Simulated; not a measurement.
Job for the program: R-wB97X-V/def2-TZVPP on C2H6S (SMILES CCS), a point of a torsion scan.

Input:
```yaml
crystal:
  periodic: [false, false, false]
  atoms:
    - {symbol: C, position_ang: [-0.82250788, 0.46465619, 0.09929655]}
    - {symbol: C, position_ang: [0.12408746, -0.70359777, -0.09039522]}
    - {symbol: S, position_ang: [1.76099757, -0.29498384, 0.64271799]}
    - {symbol: H, position_ang: [-1.79308471, 0.22951412, -0.33247437]}
    - {symbol: H, position_ang: [-0.42869722, 1.35448946, -0.38672573]}
    - {symbol: H, position_ang: [-0.95224871, 0.67958121, 1.15762805]}
    - {symbol: H, position_ang: [-0.24690222, -1.59640360, 0.41288857]}
    - {symbol: H, position_ang: [0.28191664, -0.91448944, -1.14804680]}
    - {symbol: H, position_ang: [2.34094651, -1.45266880, 0.33342048]}
basis:
  gaussian:
    orbitals: def2-TZVPP
hamiltonian:
  xc: {name: wB97X-V}
scf: {lower_state_search: off}
```

The head of its log:

```
WARN dft: RAYON_NUM_THREADS=1 ignored (pool sized by the plan → 1); use --threads N
Functional definition: wB97X-V
these checks for a lower state are left out or cut short: stability, starts, cluster_reference, orbital_swaps, neighbouring_geometries, increment
integrals: 0.12 GiB planned
1005 factors; their error is unknown
integrals: 0.15 GiB planned
248 factors; integrals over basis functions are off by at most 1.2e-5 eV
mean field: 1.02 GiB planned
mean field evaluation 1: about -13003.7334 eV, gradient 3.3e1 eV
mean field evaluation 2: about -13004.9550 eV, gradient 2.4e1 eV
```

Problem. What total energy does the run end on?

Solution. -477.9732 hartree.
